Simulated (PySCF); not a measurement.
**Complexes of dimethyl sulfide**

Gas-phase complexes of dimethyl sulfide, each in one structure from a short search with a few starts, optimised by PBE0-D3(BJ)/def2-SVPD; other ways of binding may lie lower. Energies in kcal/mol, wB97M-D3(BJ)/def2-TZVPD, counterpoise-corrected (PySCF): interaction is complex less parts frozen as they stand in it, binding adds what it costs to deform them. Contacts are written partner···dimethyl sulfide; electrostatic, Pauli and orbital are terms of the uncorrected same energy, whose rest is dispersion or correlation.

No frequency run checks that these structures are minima. 1 further partner within 0.25 kcal/mol of a listed one is not ranked.

Q: Order these partners of dimethyl sulfide by binding energy, strongest first: hydrogen sulfide, hydrogen bromide, hydrogen fluoride, beryllium hydride, borane, hydrogen chloride, ammonia, methane.

A: borane (-27.6), beryllium hydride (-16.0), hydrogen fluoride (-8.1), hydrogen chloride (-5.8), hydrogen bromide (-5.4), ammonia (-3.8), hydrogen sulfide (-3.0), methane (-1.6).
| partner | contact | distance (Å) | binding | interaction | electrostatic | Pauli | orbital |
| --- | --- | --- | --- | --- | --- | --- | --- |
| borane | B···S | 1.94 | -27.6 | -38.9 | -64.8 | 109.6 | -80.9 |
| beryllium hydride | Be···S | 2.18 | -16.0 | -22.9 | -38.6 | 47.6 | -29.7 |
| hydrogen fluoride | H···S | 2.08 | -8.1 | -8.5 | -12.9 | 15.0 | -9.5 |
| hydrogen chloride | H···S | 2.04 | -5.8 | -7.2 | -15.0 | 24.2 | -14.4 |
| hydrogen bromide | H···S | 2.01 | -5.4 | -7.1 | -16.8 | 29.3 | -17.4 |
| ammonia | H···S | 2.56 | -3.8 | -3.8 | -5.8 | 5.9 | -2.3 |
| hydrogen sulfide | H···S | 2.36 | -3.0 | -3.2 | -7.1 | 10.5 | -4.8 |
| methane | H···S | 2.81 | -1.6 | -1.6 | -2.0 | 2.8 | -0.9 |

Time and hardware: 9 timed runs behind this (inputs of 11 to 14 atoms) took 65 s to 2.4 min of wall time each (median 80 s), on one thread of various Arm Neoverse processors. The hosts were shared with other jobs, which can slow a run.
